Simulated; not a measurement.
Results of PBEsol (plane waves, PAW) for solid ammonia.

Run with plane-wave cutoff 520 eV, 8×8×8 k mesh, Fermi–Dirac smearing 0.01 eV, scalar-relativistic PAW data made under PBE.

The cell is scaled about its equilibrium volume:

Shape and atoms are relaxed at each volume.

| V (Å³/atom) | P (GPa) | direct gap at Γ (eV) |
|---|---|---|
| 7.350 | 0.37 | 4.464 |
| 7.503 | 0.15 | 4.419 |
| 7.656 | -0.01 | 4.377 |
| 7.809 | -0.20 | 4.337 |
| 7.963 | -0.35 | 4.302 |

A straight line through the gaps at Γ against ln V gives a volume deformation potential dE_g(Γ)/d ln V of -2.0 eV: the gap at Γ widens under compression.

Note: the cell comes from a level without a dispersion term, which matters for the spacing of layers, chains or molecules; the bulk modulus comes from volumes at which shape and atoms were relaxed.

The program is a first-principles code.
